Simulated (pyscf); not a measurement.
Routes from `[Cl][SiH][Cl]` [doublet] + `[H][H]`

Candidate steps break at most two bonds and form at most two. Each was searched with GFN2-xTB (tblite) first. Optimised with ωB97X-D3(BJ)/def2-SVP in PySCF. Energies: ωB97M-D3(BJ)/def2-TZVP, kcal/mol, from the separated reactants, doublet surface; ΔG‡ with ideal gas, 1 atm, RRHO with modes under 100 cm⁻¹ raised to 100, one conformer, R ln 2 for chiral ones without a mode under 150 cm⁻¹.

| products | type | ΔE‡ | ΔE | ΔG‡ 298 K | ΔG‡ 900 K | ν‡ (cm⁻¹) |
|---|---|---|---|---|---|---|
| Cl–SiH₂–Cl + H• | hydrogen abstraction | 16.6 | +11.7 | 21.9 | 37.6 | 1048i |
| HCl + •H₂Si–Cl | four-centre exchange | 47.5 | +18.9 | 56.0 | 73.8 | 1082i |

Candidates for which no direct saddle was found, with how the search ended (this doesn't prove that none exists):
- Cl–Si:–Cl + H₂ + H: search ended without exactly one imaginary mode
- HCl + :HSi–Cl + H: saddle search did not converge

Plain bond fissions and candidates not yet searched are not listed, and one of them may be faster. Each barrier is that of the saddle found; lower ones may exist.
